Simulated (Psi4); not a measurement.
# B2PLYP/6-31+G(d,p) (density fitting, density fitting for correlation, spherical functions, sweep point 5) run of C2HFN− (SMILES N#C[CH-]F)

Aim: the energy change on altering one bond length of C2HFN− at B2PLYP/6-31+G** (density fitting, density fitting for correlation, spherical functions, sweep point 5), from 2 runs. 

The results are computed with Psi4 1.11.

## Step 1: Starting point

The species is C2HFN− (5 atoms), meant as a singlet with charge -1. As SMILES, `N#C[CH-]F`. The shape is that of a GFN2-xTB optimisation.

Bond lengths: N1–C2 1.174 Å, C2–C3 1.362 Å, C3–F4 1.446 Å, C3–H5 1.095 Å. Angles: N1–C2–C3 167.9°, C2–C3–F4 116.1°, C2–C3–H5 117.5°, F4–C3–H5 107.4°.

## Step 2: A single-point energy at B2PLYP/6-31+G(d,p) (density fitting, density fitting for correlation, spherical functions, sweep point 5)

The input, job.inp:

```
memory 1600 MB

molecule geom {
  -1 1
  N     -1.23514389    -2.06590529     2.92387875
  C     -0.50442459    -0.88554456     1.19332425
  C      0.62986461     0.74944648    -0.43879441
  F     -1.04159814     2.19177995    -2.04751826
  H      2.15130201     0.01024232    -1.63089034
  units bohr
  symmetry c1
}

set basis 6-31+G**
set puream true
set scf_type df
set dft_radial_points 99
set dft_spherical_points 590
set num_frozen_docc 4

e_tot = energy('b2plyp')
print_variables()
```

Run with:

```console
psi4 -n 1 job.inp job.out
```

job.out, cut to the lines that bear on the results:

```text
[...]
  Running in c1 symmetry.
[...]
  Nuclear repulsion =   90.997173911360036
[...]
  Multiplicity = 1
[...]
  Nalpha       = 15
  Nbeta        = 15
[...]
    Number of basis functions: 77
[...]
   @DF-RKS iter   1:  -230.77267394689744   -7.99444e-01   7.69497e-03 ADIIS/DIIS
[...]
   @DF-RKS iter  10:  -230.97434023646460   -2.16093e-08   4.67847e-07 DIIS
[...]
    Orbital Energies [Eh]
    ---------------------
    Doubly Occupied:
       1A    -25.155249     2A    -14.635364     3A    -10.465187
       4A    -10.458609     5A     -1.138139     6A     -0.818713
       7A     -0.621384     8A     -0.404627     9A     -0.361194
      10A     -0.320159    11A     -0.265030    12A     -0.234849
      13A     -0.206871    14A     -0.179917    15A     -0.026209
[...]
  @DF-RKS Final Energy:  -230.97434023646460
   => Energetics <=
    Nuclear Repulsion Energy =             90.9971739113600364
    One-Electron Energy =                -503.4641309340187831
    Two-Electron Energy =                 195.2429833808434410
    DFT Exchange-Correlation Energy =     -13.7503665946493054
    Empirical Dispersion Energy =           0.0000000000000000
    VV10 Nonlocal Energy =                  0.0000000000000000
    Total Energy =                       -230.9743402364645988
[...]
 Multipole Moments:
 ------------------------------------------------------------------------------------
     Multipole            Electronic (a.u.)      Nuclear  (a.u.)        Total (a.u.)
 ------------------------------------------------------------------------------------
 L = 1.  Multiply by 2.5417464519 to convert [e a0] to [Debye]
 Dipole X            :         -1.4415315            1.5864210            0.1448895
 Dipole Y            :          1.2751826           -1.0849946            0.1901880
 Dipole Z            :         -1.2438379            0.2093241           -1.0345138
 Magnitude           :                                                    1.0617830
[...]
```

It took 6.9 s on 1 thread of Intel Xeon Platinum 8488C (Sapphire Rapids), shared host; peak memory 0.8 GiB.

## Step 3: The distorted shape

The input, calc.dat:

```
memory 1600 mb

molecule {
  -1 1
  N     -1.99587015    -1.69629943     3.51993238
  C     -1.26515085    -0.51593870     1.78937789
  C     -0.13086164     1.11905235     0.15725923
  F     -1.80232440     2.56138581    -1.45146462
  H      2.15130201     0.01024232    -1.63089034
  units bohr
  symmetry c1
}

set {
  basis                6-31+G**
  puream               true
  scf_type             df
  dft_radial_points    99
  dft_spherical_points 590
  num_frozen_docc      4
}

e, wfn = energy("b2plyp", return_wfn=True)
print_variables()
```

Run with:

```console
psi4 -n 1 calc.dat calc.out
```

calc.out, cut to the lines that bear on the results:

```text
[...]
  Running in c1 symmetry.
[...]
  Nuclear repulsion =   89.220645314056526
[...]
  Multiplicity = 1
[...]
  Nalpha       = 15
  Nbeta        = 15
[...]
    Number of basis functions: 77
[...]
   @DF-RKS iter   1:  -230.60502019871524   -8.15822e-01   8.59279e-03 ADIIS/DIIS
[...]
   @DF-RKS iter  11:  -230.89518555940390   -3.62941e-08   3.85313e-07 DIIS
[...]
    Orbital Energies [Eh]
    ---------------------
    Doubly Occupied:
       1A    -25.176565     2A    -14.653579     3A    -10.517353
       4A    -10.474794     5A     -1.155781     6A     -0.834217
       7A     -0.622792     8A     -0.409090     9A     -0.342875
      10A     -0.336075    11A     -0.259672    12A     -0.227231
      13A     -0.217137    14A     -0.172850    15A     -0.038638
[...]
  @DF-RKS Final Energy:  -230.89518555940390
   => Energetics <=
    Nuclear Repulsion Energy =             89.2206453140565259
    One-Electron Energy =                -499.5061727338179480
    Two-Electron Energy =                 193.0718829835520580
    DFT Exchange-Correlation Energy =     -13.6815411231945436
    Empirical Dispersion Energy =           0.0000000000000000
    VV10 Nonlocal Energy =                  0.0000000000000000
    Total Energy =                       -230.8951855594038989
[...]
 Multipole Moments:
 ------------------------------------------------------------------------------------
     Multipole            Electronic (a.u.)      Nuclear  (a.u.)        Total (a.u.)
 ------------------------------------------------------------------------------------
 L = 1.  Multiply by 2.5417464519 to convert [e a0] to [Debye]
 Dipole X            :         -2.2439397            1.9638693           -0.2800704
 Dipole Y            :          1.5490153           -1.2683813            0.2806340
 Dipole Z            :         -0.5945241           -0.0864188           -0.6809429
 Magnitude           :                                                    0.7879582
[...]
```

Run time: 6.9 s. Hardware: 1 thread of Intel Xeon Platinum 8488C (Sapphire Rapids), shared host; peak memory 0.79 GiB.

## Step 4: What came out

Level: B2PLYP/6-31+G** (density fitting, density fitting for correlation, spherical functions, sweep point 5), 4 core orbitals frozen.

| quantity | value |
| --- | --- |
| first shape: total energy | -231.17582 Eh |
| first shape: HOMO energy (SCF part's orbitals) | -0.71 eV |
| first shape: LUMO energy (SCF part's orbitals) | 4.98 eV |
| first shape: HOMO–LUMO gap (to an unbound level, set by the basis) | 5.69 eV |
| distorted shape: total energy | -231.10176 Eh |
| distorted shape: HOMO energy (SCF part's orbitals) | -1.05 eV |
| distorted shape: LUMO energy (SCF part's orbitals) | 4.82 eV |
| distorted shape: HOMO–LUMO gap (to an unbound level, set by the basis) | 5.87 eV |
| energy change with the C3–H5 bond stretched from 1.095 to 1.643 Å | 2.015 eV |

**Reading.** With the C3–H5 bond stretched from 1.095 to 1.643 Å the energy rises by 2.02 eV (194 kJ/mol). The first shape isn't relaxed at this level, so the change isn't measured from a minimum.
